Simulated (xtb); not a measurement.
# GFN-FF run of C4H7S− (SMILES C=C(C)C[S-])

Aim: the energy change on altering one bond length of C4H7S− at GFN-FF, from 2 runs. 

The calculation is run with xtb 6.7.1.

4 further runs of the same task are left out: 4 set aside as unsound or not needed.

**1. The system as given**

C4H7S−: 12 atoms, total charge -1, spin state singlet. As SMILES, `C=C(C)C[S-]`. The coordinates come from a GFN2-xTB relaxation. This is one conformer, not always the lowest.

Bond lengths: C1–C2 1.330 Å, C2–C3 1.501 Å, C2–C4 1.486 Å, C4–S5 1.824 Å, C1–H6 1.079 Å, C1–H7 1.081 Å, C3–H8 1.088 Å, C3–H9 1.093 Å, C3–H10 1.090 Å, C4–H11 1.099 Å, C4–H12 1.097 Å. Some angles: C1–C2–C3 121.9°, C1–C2–C4 123.1°, C3–C2–C4 114.9°, C2–C4–S5 107.4°, C2–C1–H6 121.8°, C2–C1–H7 122.1°, C2–C3–H8 108.5°, C2–C3–H9 110.2°, C2–C3–H10 111.7°, C2–C4–H11 111.4°.

**2. Energy and gradient at GFN-FF**

File xcontrol:

```
$chrg -1
$spin 0
$end
```

File input.xyz:

```xyz
12
start
C     -0.30653     1.37671     0.68270
C     -0.07885     0.17109     0.16998
C      1.23883    -0.52659     0.34048
C     -1.06414    -0.54951    -0.67658
S     -0.49669    -0.41950    -2.40559
H     -1.25199     1.87962     0.55414
H      0.45571     1.92746     1.21650
H      1.58398    -0.85605    -0.63782
H      1.11840    -1.40985     0.97322
H      1.98691     0.12810     0.78683
H     -1.12116    -1.61391    -0.40881
H     -2.06446    -0.10757    -0.59505
```

Command:

```sh
xtb input.xyz --input xcontrol --grad --gfnff --parallel 1 | tee input.out
```

Log (excerpt; [...] marks lines left out):

```text
* xtb version 6.7.1
[...]
         ::                     SUMMARY                     ::
         :::::::::::::::::::::::::::::::::::::::::::::::::::::
         :: total energy              -2.880478495238 Eh    ::
         :: gradient norm              0.043817676977 Eh/a0 ::
         ::.................................................::
         :: bond energy               -1.866501612443 Eh    ::
         :: angle energy               0.001326069038 Eh    ::
         :: torsion energy             0.002031738543 Eh    ::
         :: repulsion energy           0.107068236163 Eh    ::
         :: electrostat energy        -1.116248212510 Eh    ::
         :: dispersion energy         -0.007144511652 Eh    ::
         :: HB energy                  0.000000000000 Eh    ::
         :: XB energy                  0.000000000000 Eh    ::
         :: bonded atm energy         -0.001010202377 Eh    ::
         :: external energy            0.000000000000 Eh    ::
         :: add. restraining           0.000000000000 Eh    ::
         :: total charge              -1.000000000000 e     ::
[...]
molecular dipole:
                 x           y           z       tot (Debye)
 q only:        0.232       0.068       1.423       3.669
           -------------------------------------------------
          | TOTAL ENERGY               -2.880478495238 Eh   |
          | GRADIENT NORM               0.043817676977 Eh/α |
           -------------------------------------------------
########################################################################
[WARNING] Runtime exception occurred
-1- gfnff_setup: Could not read topology file.
########################################################################
[...]
```

Standard error:

```text
normal termination of xtb
```

Wall time 0.03 s (1 thread of Intel Xeon Platinum 8488C (Sapphire Rapids), shared host).

**3. The distorted shape**

File struc.xyz:

```xyz
12

C     -0.504175     1.481358     0.657126
C     -0.276495     0.275738     0.144406
C      1.238830    -0.526590     0.340480
C     -1.261785    -0.444862    -0.702154
S     -0.694335    -0.314852    -2.431164
H     -1.449635     1.984268     0.528566
H      0.258065     2.032108     1.190926
H      1.583980    -0.856050    -0.637820
H      1.118400    -1.409850     0.973220
H      1.986910     0.128100     0.786830
H     -1.318805    -1.509262    -0.434384
H     -2.262105    -0.002922    -0.620624
```

Command:

```sh
xtb struc.xyz --gfnff -c -1 --grad > struc.out 2> xtb.err
```

Log (excerpt; [...] marks lines left out):

```text
* xtb version 6.7.1
[...]
         ::                     SUMMARY                     ::
         :::::::::::::::::::::::::::::::::::::::::::::::::::::
         :: total energy              -2.863142904091 Eh    ::
         :: gradient norm              0.118569926994 Eh/a0 ::
         ::.................................................::
         :: bond energy               -1.834796358581 Eh    ::
         :: angle energy               0.001167236286 Eh    ::
         :: torsion energy             0.001430455079 Eh    ::
         :: repulsion energy           0.094552590596 Eh    ::
         :: electrostat energy        -1.117861348066 Eh    ::
         :: dispersion energy         -0.007000067677 Eh    ::
         :: HB energy                  0.000000000000 Eh    ::
         :: XB energy                  0.000000000000 Eh    ::
         :: bonded atm energy         -0.000635411729 Eh    ::
         :: external energy            0.000000000000 Eh    ::
         :: add. restraining           0.000000000000 Eh    ::
         :: total charge              -1.000000000000 e     ::
[...]
molecular dipole:
                 x           y           z       tot (Debye)
 q only:        0.477      -0.071       1.437       3.852
           -------------------------------------------------
          | TOTAL ENERGY               -2.863142904091 Eh   |
          | GRADIENT NORM               0.118569926994 Eh/α |
           -------------------------------------------------
########################################################################
[WARNING] Runtime exception occurred
-1- gfnff_setup: Could not read topology file.
########################################################################
[...]
```

Standard error:

```text
normal termination of xtb
```

It took 0.03 s on 1 thread of Intel Xeon Platinum 8488C (Sapphire Rapids), shared host.

**4. What came out**

At GFN-FF:

```
                                                         quantity          value
                      first shape: steric energy (arbitrary zero)    -2.88048 Eh
                                   first shape: dispersion energy  -18.76 kJ/mol
                            first shape: largest force on an atom     1.690 eV/Å
                  distorted shape: steric energy (arbitrary zero)    -2.86314 Eh
                               distorted shape: dispersion energy  -18.38 kJ/mol
                        distorted shape: largest force on an atom     4.194 eV/Å
energy change with the C2–C3 bond stretched from 1.501 to 1.726 Å       0.472 eV
```

In words: With the C2–C3 bond stretched from 1.501 to 1.726 Å the energy rises by 0.47 eV (10.9 kcal/mol). The first shape isn't relaxed at this level, so the change isn't measured from a minimum. The largest force (first shape) is 1.69 eV/Å: the shape isn't a stationary point for this species at this level.
